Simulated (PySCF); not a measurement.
Excitations are Tamm–Dancoff values on a coarser integration grid. The basis has no diffuse functions, so Rydberg states are missing or too high.

Species: C₄H₅N, SMILES `c1c[nH]cc1` (charge 0, multiplicity 1).

**Question.** Estimate the brightest of the four lowest singlets (TDA), S1 excitation (TDA), hole reorganisation energy (four-point), LUMO, adiabatic ionisation energy (no zero-point term), HOMO, HOMO–LUMO gap and S1–T1 gap (TDA) that PySCF with PBE-D3(BJ)/def2-TZVP // PBE0-D3(BJ)/def2-TZVP returns for this input.

**Answer.** 
```
Item                                                 Value
------------------------------------------------  --------
brightest of the four lowest singlets (TDA)        6.80 eV
S1 excitation (TDA)                                5.40 eV
hole reorganisation energy (four-point)           0.323 eV
LUMO                                               0.11 eV
adiabatic ionisation energy (no zero-point term)   8.09 eV
HOMO                                              -5.09 eV
HOMO–LUMO gap                                      5.20 eV
S1–T1 gap (TDA)                                    0.92 eV
```
